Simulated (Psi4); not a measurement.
**SiF2 (SMILES F[Si]F): B3LYP/6-31G(d) (spherical functions)**

What is the vertical ionisation energy of SiF2 at B3LYP/6-31G* (spherical functions)? 

The results are computed with Psi4 1.11.

### 1 The structure to begin with

SiF2: 3 atoms, total charge 0, spin state singlet. As SMILES, `F[Si]F`. The shape is that of a PBE0-D4/def2-TZVP optimisation.

Bond lengths: F1–Si2 1.602 Å, Si2–F3 1.602 Å. Angles: F1–Si2–F3 100.6°.

### 2 The energy at B3LYP/6-31G(d) (spherical functions)

input.inp

```
memory 1600 mb

molecule mol {
  0 1
  F      0.31426145     2.35611053     0.43350317
  Si    -1.12419807    -0.08768329    -0.62379859
  F      0.80993662    -2.26842724     0.19029542
  units au
  symmetry c1
  no_reorient
  no_com
}

set puream true
set e_convergence 1e-09
set d_convergence 1e-08
set scf_type pk
set dft_radial_points 99
set dft_spherical_points 590

e_tot, wfn = energy("b3lyp/6-31G*", return_wfn=True)
oeprop(wfn, "WIBERG_LOWDIN_INDICES", "MAYER_INDICES", "MULLIKEN_CHARGES", title="B3LYP")
print_variables()
```

Command:

```console
$ psi4 -i input.inp -o input.out -n 1
```

input.out:

```text
[...]
  Running in c1 symmetry.
[...]
  Nuclear repulsion =  100.658413757844158
[...]
  Multiplicity = 1
[...]
  Nalpha       = 16
  Nbeta        = 16
[...]
    Number of basis functions: 46
[...]
   @RKS iter   1:  -489.16869880860594   -4.48871e-01   1.11978e-02 ADIIS/DIIS
[...]
   @RKS iter  10:  -489.25385014850281   -1.02318e-12   7.32671e-10 DIIS
[...]
    Orbital Energies [Eh]
    ---------------------
    Doubly Occupied:
       1A    -66.198426     2A    -24.695020     3A    -24.694994
       4A     -5.347808     5A     -3.708119     6A     -3.705922
       7A     -3.702086     8A     -1.202040     9A     -1.180148
      10A     -0.557318    11A     -0.489452    12A     -0.458695
      13A     -0.457859    14A     -0.425880    15A     -0.410699
      16A     -0.289156
[...]
  @RKS Final Energy:  -489.25385014850281
   => Energetics <=
    Nuclear Repulsion Energy =            100.6584137578441585
    One-Electron Energy =                -880.5926916266687385
    Two-Electron Energy =                 324.5170176070204207
    DFT Exchange-Correlation Energy =     -33.8365898866986683
    Empirical Dispersion Energy =           0.0000000000000000
    VV10 Nonlocal Energy =                  0.0000000000000000
    Total Energy =                       -489.2538501485028064
[...]
 Multipole Moments:
 ------------------------------------------------------------------------------------
     Multipole            Electronic (a.u.)      Nuclear  (a.u.)        Total (a.u.)
 ------------------------------------------------------------------------------------
 L = 1.  Multiply by 2.5417464519 to convert [e a0] to [Debye]
 Dipole X            :          5.3128494           -5.6209903           -0.3081409
 Dipole Y            :          0.4143935           -0.4384165           -0.0240229
 Dipole Z            :          2.9480119           -3.1189930           -0.1709810
 Magnitude           :                                                    0.3532173
[...]
  Mulliken Charges: (a.u.)
   Center  Symbol    Alpha    Beta     Spin     Total
       1     F     4.69114  4.69114  0.00000 -0.38227
       2    SI     6.61772  6.61772  0.00000  0.76455
       3     F     4.69114  4.69114  0.00000 -0.38228
   Total alpha = 16.00000, Total beta = 16.00000, Total charge =  0.00000
  Mayer Bond Indices:
[...]
```

It took 4.2 s on 1 thread of Intel Xeon 6975P-C (Granite Rapids), shared host; peak memory 0.42 GiB.

### 3 The doublet cation at the same level

calc.in

```
memory 1600 MB

molecule m {
  1 2
  F
  Si 1 r2
  F 2 r3 1 a3

  r2 = 1.601509
  r3 = 1.601517
  a3 = 100.60967
  units angstrom
  symmetry c1
}

set globals {
  basis                6-31G*
  reference            uks
  puream               true
  e_convergence        1e-09
  d_convergence        1e-08
  scf_type             pk
  dft_radial_points    99
  dft_spherical_points 590
  maxiter              100
}

result, w = energy('b3lyp', return_wfn=True)
```

Command:

```console
$ psi4 calc.in calc.out -n 1
```

calc.out:

```text
[...]
  Running in c1 symmetry.
[...]
  Nuclear repulsion =  100.658423604419227
[...]
  Multiplicity = 2
[...]
  Nalpha       = 16
  Nbeta        = 15
[...]
    Number of basis functions: 46
[...]
   @UKS iter   1:  -488.75556674651642   -3.57384e-02   1.05824e-02 ADIIS/DIIS
[...]
   @UKS iter  12:  -488.85275735003569   -9.66338e-13   5.40143e-09 DIIS
[...]
   @S^2 Observed:                7.523978189E-01
[...]
    Orbital Energies [Eh]
    ---------------------
    Alpha Occupied:
       1A    -66.591284     2A    -25.003938     3A    -25.003913
       4A     -5.730864     5A     -4.092041     6A     -4.088983
       7A     -4.087133     8A     -1.500630     9A     -1.478187
      10A     -0.860821    11A     -0.788316    12A     -0.752011
      13A     -0.744425    14A     -0.711699    15A     -0.697516
      16A     -0.639684
    Alpha Virtual:
      17A     -0.381743    18A     -0.269499    19A     -0.211546
      20A     -0.069616    21A     -0.013312    22A      0.036249
      23A      0.047977    24A      0.233933    25A      0.249235
[...]
  @UKS Final Energy:  -488.85275735003569
   => Energetics <=
    Nuclear Repulsion Energy =            100.6584236044192266
    One-Electron Energy =                -870.2792401083316918
    Two-Electron Energy =                 314.3076998242542004
    DFT Exchange-Correlation Energy =     -33.5396406703774019
    Empirical Dispersion Energy =           0.0000000000000000
    VV10 Nonlocal Energy =                  0.0000000000000000
    Total Energy =                       -488.8527573500356880
[...]
 Multipole Moments:
 ------------------------------------------------------------------------------------
     Multipole            Electronic (a.u.)      Nuclear  (a.u.)        Total (a.u.)
 ------------------------------------------------------------------------------------
 L = 1.  Multiply by 2.5417464519 to convert [e a0] to [Debye]
 Dipole X            :         -0.6571207           -0.6396012           -1.2967220
 Dipole Y            :         -0.5454492           -0.5309127           -1.0763619
 Dipole Z            :          0.0000000            0.0000000            0.0000000
 Magnitude           :                                                    1.6852427
[...]
```

Run time: 5.7 s. Hardware: 1 thread of Intel Xeon 6975P-C (Granite Rapids), shared host; peak memory 0.42 GiB.

### 4 What came out

Level: B3LYP/6-31G* (spherical functions).

| quantity | value |
| --- | --- |
| singlet SiF2: total energy | -489.25385 Eh |
| singlet SiF2: dipole moment | 0.90 D |
| singlet SiF2: HOMO energy | -7.87 eV |
| singlet SiF2: LUMO energy | -2.04 eV |
| singlet SiF2: HOMO–LUMO gap | 5.82 eV |
| doublet cation: total energy | -488.85276 Eh |
| doublet cation: HOMO energy (highest over α and β) | -17.41 eV |
| doublet cation: LUMO energy (lowest over α and β) | -13.92 eV |
| doublet cation: ⟨S²⟩ | 0.752 |
| vertical ionisation energy (to the doublet cation) | 10.914 eV |

Removing an electron at fixed nuclei costs 10.91 eV (252 kcal/mol). −ε(HOMO) before ionisation, 7.87 eV, is 3.05 eV below this ionisation energy. Mulliken charges (singlet SiF2) run from -0.38 on F3 to +0.76 on Si2.
